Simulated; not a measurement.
**How the width of the whole s-p valence band of zinc-blende AlP moves with the method**

No measured value is used here.

```tsv
level (code)	value (eV)	cell (Å³/atom)
LDA	11.50	20.38
PBE	11.49	20.38
RPBE	11.47	20.38
PBE-D3(BJ)	11.52	20.26
PBE-D4	11.52	20.26
B3LYP (VWN-RPA form)	12.50	20.38
dielectric-dependent PBE hybrid	12.16	20.38
HSE06	12.74	20.38
Hartree–Fock	16.39	20.38
```

Widths are read from band energies on the run's k points.  The dielectric-dependent PBE hybrid took an exact-exchange fraction of 0.124 (1/ε∞ as computed). Values are at the measured cell; PBE-D3(BJ) at the level's own relaxed cell; PBE-D4 at the level's own relaxed cell. Cutoffs and k meshes differ between the levels. The program's density-functional and Hartree–Fock values are scalar-relativistic unless marked +SOC, with PAW data made under PBE.

The program is an electronic-structure code.
